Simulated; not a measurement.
Input file:

```yaml
crystal:
  periodic: [false, false, false]
  atoms:
    - {symbol: Si, position_ang: [0.000000, 0.000000, 0.000000]}
    - {symbol: As, position_ang: [0.000000, 0.000000, 2.453600]}
basis:
  gaussian: {orbitals: cc-pVDZ}
magnetization: {spin_polarized: false, initial_magnetization: 5}
correlation: {method: bccd_t, electrons: outside_noble_gas}
```

```sh
$ dft run in.yaml --threads 1 --pin off --events-out ev --progress --plain --max-ram 2393MiB
```

The program prints:

```
514 factors; integrals over basis functions are off by at most 1.2e-3 eV
mean field evaluation 1: about -68653.6194 eV, gradient 7.5e0 eV
mean field evaluation 2: about -68653.6223 eV, gradient 7.5e0 eV
mean field evaluation 4: about -68654.2885 eV, gradient 8.1e-1 eV
mean field evaluation 8: about -68654.3203 eV, gradient 6.0e-2 eV
mean field evaluation 16: about -68654.2989 eV, gradient 4.1e-1 eV
mean field evaluation 32: about -68651.4508 eV, gradient 7.2e-1 eV
mean field evaluation 64: about -68651.4340 eV, gradient 1.9e-3 eV
mean field -68654.32033026 eV, -2522.9997365674 hartree, gradient 3.5e-6 eV, S^2 8.750000; 3 other end points of the search recorded, 0 dependent functions left out
determinant -68654.32033026 eV, -2522.9997365674 hartree, with singles and doubles -68658.25238175 eV, -2523.1442367943 hartree
determinant -68651.43395477 eV, -2522.8936642246 hartree, with singles and doubles -68655.46083005 eV, -2523.0416491615 hartree
19 core orbitals not correlated: weight in the atoms' cores, before any rotation towards them, 1.000 or more for the frozen orbitals, at most 0.000 for the correlated occupied ones
reference -68654.32033026 eV, -2522.9997365674 hartree; 7, 2 occupied and 19, 24 virtual orbitals, 514 factors
second order -3.09758350 eV of doubles, -0.07232664 eV of singles
cycle   1  -3.93710387 eV  change   -5.1e-3 eV  update   7.9e-3
cycle   2  -3.93469368 eV  change    2.4e-3 eV  update   3.0e-3
cycle   3  -3.93361074 eV  change    1.1e-3 eV  update   1.9e-3
cycle   4  -3.93416976 eV  change   -5.6e-4 eV  update   9.8e-4
cycle   5  -3.93448410 eV  change   -3.1e-4 eV  update   3.1e-4
cycle   6  -3.93450015 eV  change   -1.6e-5 eV  update   1.2e-4
cycle   7  -3.93453020 eV  change   -3.0e-5 eV  update   4.2e-5
cycle   8  -3.93453088 eV  change   -6.8e-7 eV  update   1.2e-5
cycle   9  -3.93453155 eV  change   -6.7e-7 eV  update   4.1e-6
perturbative correction -0.10669607 eV, -0.0039210082 hartree
Total energy: -68658.36155788 eV, -2523.1482489430 hartree
```

Ran on 1 thread of Intel Xeon, shared host: 2.4 s wall, 0.12 GiB peak host memory.
